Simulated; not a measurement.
# Two structures, one formula

The two ends of one reaction step of C6H13, doublet (PBE0-D4/def2-TZVP).

A:

```
19
angstrom
C -0.8585 1.5237 -1.0271
C -1.0037 0.2061 -0.9252
C -2.1186 -0.4152 -0.1464
C -0.0596 -0.7528 -1.5762
C 1.1066 -0.3306 1.9974
C 2.2153 0.2360 1.2007
H -1.5485 2.2083 -0.5460
H -0.0476 1.9609 -1.5997
H -1.7221 -1.0673 0.6388
H -2.7383 -1.0455 -0.7930
H -2.7590 0.3364 0.3169
H 0.7206 -0.2378 -2.1378
H -0.5941 -1.4212 -2.2594
H 0.4174 -1.3883 -0.8224
H 0.1581 0.1858 2.0672
H 1.2635 -1.1888 2.6390
H 2.8715 -0.5427 0.8009
H 1.8415 0.8357 0.3678
H 2.8559 0.8971 1.8047
```

B:

C1  (-0.275, 1.152, 0.075)
C2  (-0.769, -0.029, -0.687)
C3  (-1.741, -0.946, -0.037)
C4  (-0.090, -0.481, -1.928)
C5  (0.531, 0.804, 1.335)
C6  (1.794, 0.013, 1.041)
H7  (-1.130, 1.768, 0.386)
H8  (0.343, 1.781, -0.576)
H9  (-1.242, -1.750, 0.529)
H10  (-2.379, -1.443, -0.774)
H11  (-2.385, -0.417, 0.672)
H12  (0.432, 0.339, -2.427)
H13  (-0.801, -0.916, -2.639)
H14  (0.661, -1.265, -1.733)
H15  (0.788, 1.733, 1.854)
H16  (-0.107, 0.237, 2.022)
H17  (1.562, -0.951, 0.581)
H18  (2.448, 0.556, 0.353)
H19  (2.361, -0.185, 1.954)
(Å)

Computed with an electronic-structure code (basis: def2-TZVPP); correlated methods freeze the cores; orbitals are unrestricted. B3LYP uses VWN-RPA correlation.

Which structure is lower at CCSD(T), and by how much? (To be estimated.)

Computed: B, by 95.0 kJ/mol (electronic energy, against the other). By their contacts, A is a complex of C₂H₅ ([CH2][CH3]) + C₄H₈ (C=C(C)C) and B is C₆H₁₃ ([CH3][CH2][CH2][C]([CH3])[CH3]).

All methods give the same order:

| method | E(B) − E(A) (kJ/mol) |
| --- | --- |
| SPW92 | -138.2 |
| PBE-D4 | -103.5 |
| BLYP-D4 | -81.5 |
| r2SCAN-D4 | -101.6 |
| B97M-V | -97.6 |
| PBE0-D4 | -111.9 |
| B3LYP-D4 | -89.7 |
| r2SCAN0-D4 | -108.9 |
| BHLYP-D4 | -96.4 |
| CAM-B3LYP-D4 | -97.9 |
| wB97X-V | -109.3 |
| wB97M-V | -100.1 |
| B2PLYP | -88.4 |
| PBE-QIDH | -113.7 |
| RPA on PBE | -92.5 |
| HF | -71.5 |
| MP2 | -99.8 |
| CCSD | -95.1 |
| CCSD(T) | -95.0 |

No T1 diagnostic of these runs exceeds 0.011. ⟨S²⟩ of the unrestricted Hartree–Fock references: 0.76 to 0.77 (a pure state has 0.75).

Labels in which every atom is bracketed show which atoms are joined, not bond orders.

For scale, one of the runs: CCSD(T)/def2-TZVPP, 368 basis functions (an equivalent command: `dft run in.yaml --threads 2 --backend cuda`). The run took 2.4 min on 2 CPU threads and a share of one NVIDIA H100 (shared host), with 1.7 GiB of host memory at its peak.
